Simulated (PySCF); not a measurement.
## `C=CCN`, C3H7N

Geometry:
| atom | x (Å) | y (Å) | z (Å) |
| --- | --- | --- | --- |
| C1 | 1.777 | 0.052 | -0.456 |
| C2 | 0.714 | 0.228 | 0.316 |
| C3 | -0.590 | -0.473 | 0.132 |
| N4 | -1.669 | 0.498 | 0.014 |
| H5 | 2.703 | 0.584 | -0.274 |
| H6 | 1.759 | -0.638 | -1.294 |
| H7 | 0.748 | 0.937 | 1.141 |
| H8 | -0.794 | -1.080 | 1.023 |
| H9 | -0.508 | -1.170 | -0.716 |
| H10 | -2.568 | 0.035 | -0.012 |
| H11 | -1.572 | 1.025 | -0.845 |

Level of theory: quadratic response CAM-B3LYP/def2-TZVPD first hyperpolarisability, Taylor convention, gas phase in PySCF 2.14.0. Geometry: PBE0-D3(BJ)/def2-TZVP.

What is the first hyperpolarisability, and how does it disperse?

In 10⁻³⁰ esu, Taylor convention; the vector part is βᵢ = ⅓ Σⱼ (βᵢⱼⱼ + βⱼᵢⱼ + βⱼⱼᵢ); β∥ is 3/5 of the vector part along the dipole, the dipole points from − to +:
```
                   process  λ (nm)  β vector norm     β∥  β HRS  depolarisation ratio
           static β(0;0,0)       ∞           0.31  -0.07   0.15                  3.53
second harmonic β(−2ω;ω,ω)    1907           0.32  -0.08   0.15                  3.46
         Pockels β(−ω;ω,0)    1907           0.32  -0.07      –                     –
second harmonic β(−2ω;ω,ω)    1064           0.35  -0.09   0.17                  3.31
         Pockels β(−ω;ω,0)    1064           0.32  -0.08      –                     –
```

Which lowest excitations, dipole and polarisabilities go with it?

S1 6.01 eV (f = 0.019); S2 6.79 eV (f = 0.028); S3 7.06 eV (f = 0.071); dipole 1.26 D; isotropic α 49.3 au static, 49.5 au at 1907 nm, 49.8 au at 1064 nm, 49.9 au at 953.5 nm, 51.3 au at 532 nm.

Timing: the PySCF run behind this (11 atoms in its input) took 20 s on one thread of Arm Neoverse V1, with a peak memory of 0.79 GiB. The host was shared with other jobs.
